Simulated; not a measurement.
in.yaml

```yaml
crystal:
  periodic: [false, false, false]
  atoms:
    - {symbol: Al, position_ang: [0.000000, 0.000000, 0.089314]}
    - {symbol: N, position_ang: [0.000000, 0.000000, -2.954854]}
    - {symbol: H, position_ang: [0.000000, 0.000000, 2.865540]}
basis:
  gaussian: {orbitals: 6-31G}
magnetization: {spin_polarized: false, initial_magnetization: 1}
correlation: {active_space: {ras: {orbitals: [4, 1, 13], electrons: 6, max_holes: 2, max_particles: 2}, fixed_orbitals: true}}
scf: {omitted_lower_state_checks: [cluster_reference]}
```

```sh
$ dft run in.yaml --threads 1 --pin off --events-out ev --progress --plain --max-ram 2393MiB
```

(1) How does this run end?

Results:

(1) Stopped by an error. The input was made wrong on purpose (electron count of the space is wrong), so the run isn't a sound calculation of what was asked.
```
these checks for a lower state are left out or cut short: cluster_reference
302 factors; integrals over basis functions are off by at most 2.0e-4 eV
mean field evaluation 1: about -8059.3651 eV, gradient 4.2e1 eV
mean field evaluation 2: about -8059.3740 eV, gradient 4.2e1 eV
mean field evaluation 4: about -8062.1178 eV, gradient 3.8e1 eV
mean field evaluation 8: about -8070.8345 eV, gradient 2.1e0 eV
mean field evaluation 16: about -8070.8936 eV, gradient 5.6e-2 eV
mean field evaluation 32: about -8070.4531 eV, gradient 9.1e-5 eV
mean field evaluation 64: about -8066.4454 eV, gradient 2.0e-6 eV
mean field evaluation 96: about -8070.5972 eV, gradient 9.5e-1 eV
mean field evaluation 128: about -8060.6769 eV, gradient 4.0e1 eV
mean field evaluation 160: about -8070.0566 eV, gradient 7.3e0 eV
mean field evaluation 192: about -8070.4513 eV, gradient 3.6e-1 eV
mean field evaluation 224: about -8061.6867 eV, gradient 1.9e1 eV
mean field evaluation 256: about -8062.8317 eV, gradient 6.3e0 eV
mean field evaluation 288: about -8070.4531 eV, gradient 9.2e-7 eV
mean field -8070.89361500 eV, -296.5998697032 hartree, gradient 3.8e-6 eV, S^2 0.750000; 18 other end points of the search recorded, 0 dependent functions left out
reference -8070.89361500 eV, -296.5998697032 hartree; 11, 10 occupied and 13, 14 virtual orbitals, 302 factors
Error: 6 electrons in 18 orbitals form no window around the highest filled level of the reference
```

Time and hardware: the run behind this (3 atoms in its input) lasted 0.66 s of wall time on one thread of Arm Neoverse V1. The host was shared with other jobs. The program was a development build.
